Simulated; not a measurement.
Input (CCSD(T)/aug-cc-pVDZ):

Input:
```yaml
crystal:
  periodic: [false, false, false]
  atoms:
    - {symbol: C, position_ang: [-0.01154166, -0.76556749, 0.93697059]}
    - {symbol: C, position_ang: [-0.00055164, 0.59711357, 0.84098915]}
    - {symbol: C, position_ang: [-0.00224906, -0.80264408, -0.63844868]}
    - {symbol: C, position_ang: [0.00981811, 0.75689114, -0.66431055]}
    - {symbol: H, position_ang: [0.00073468, 1.37849926, 1.61112035]}
    - {symbol: H, position_ang: [-0.88855296, -1.26186408, -1.10165642]}
    - {symbol: H, position_ang: [0.88250307, -1.27538941, -1.09089155]}
    - {symbol: H, position_ang: [0.90183037, 1.21523446, -1.12950488]}
    - {symbol: H, position_ang: [-0.86936967, 1.22876090, -1.14027063]}
basis:
  gaussian:
    orbitals: aug-cc-pVDZ
total_charge: -1
magnetization: {spin_polarized: false}
correlation: {method: ccsd_t, electrons: outside_noble_gas}
output: {forces: true}
```

End of the output:

```
second order -15.65344058 eV of doubles, -0.00000000 eV of singles
coupled cluster: 0.99 GiB planned
cycle   1  -16.09526394 eV  change   -4.4e-1 eV  update   1.0e-1
cycle   2  -16.54629075 eV  change   -4.5e-1 eV  update   3.3e-2
cycle   3  -16.66310393 eV  change   -1.2e-1 eV  update   2.1e-2
cycle   4  -16.66639054 eV  change   -3.3e-3 eV  update   8.5e-3
cycle   5  -16.66280552 eV  change    3.6e-3 eV  update   6.0e-3
cycle   6  -16.66356883 eV  change   -7.6e-4 eV  update   2.9e-3
cycle   7  -16.66341317 eV  change    1.6e-4 eV  update   1.3e-3
cycle   8  -16.66293725 eV  change    4.8e-4 eV  update   6.3e-4
cycle   9  -16.66295893 eV  change   -2.2e-5 eV  update   2.7e-4
cycle  10  -16.66311130 eV  change   -1.5e-4 eV  update   1.1e-4
cycle  11  -16.66299958 eV  change    1.1e-4 eV  update   6.3e-5
cycle  12  -16.66303367 eV  change   -3.4e-5 eV  update   3.3e-5
cycle  13  -16.66302509 eV  change    8.6e-6 eV  update   1.6e-5
cycle  14  -16.66302755 eV  change   -2.5e-6 eV  update   1.0e-5
cycle  15  -16.66303625 eV  change   -8.7e-6 eV  update   4.7e-6
perturbative correction -0.74126980 eV, -0.0272411627 hartree
the calculation of the forces begins
Total energy: -4214.87914704 eV, -154.8939517062 hartree
Atom 0 at    -0.011542    -0.765567     0.936971 Å, force    -0.013065    -1.390047     0.402915 eV/Å
Atom 1 at    -0.000552     0.597114     0.840989 Å, force     0.007386     1.194903     0.286179 eV/Å
Atom 2 at    -0.002249    -0.802644    -0.638449 Å, force    -0.000908    -0.214137    -0.119600 eV/Å
Atom 3 at     0.009818     0.756891    -0.664311 Å, force     0.003354     0.176955    -0.329457 eV/Å
Atom 4 at     0.000735     1.378499     1.611120 Å, force     0.000292     0.301792     0.331165 eV/Å
Atom 5 at    -0.888553    -1.261864    -1.101656 Å, force    -0.365995    -0.174016    -0.163924 eV/Å
Atom 6 at     0.882503    -1.275389    -1.090892 Å, force     0.365260    -0.179600    -0.159479 eV/Å
Atom 7 at     0.901830     1.215234    -1.129505 Å, force     0.337586     0.139511    -0.121859 eV/Å
Atom 8 at    -0.869370     1.228761    -1.140271 Å, force    -0.333910     0.144639    -0.125940 eV/Å
Dipole moment:     0.010706     0.665235    -0.925546 e Å
```
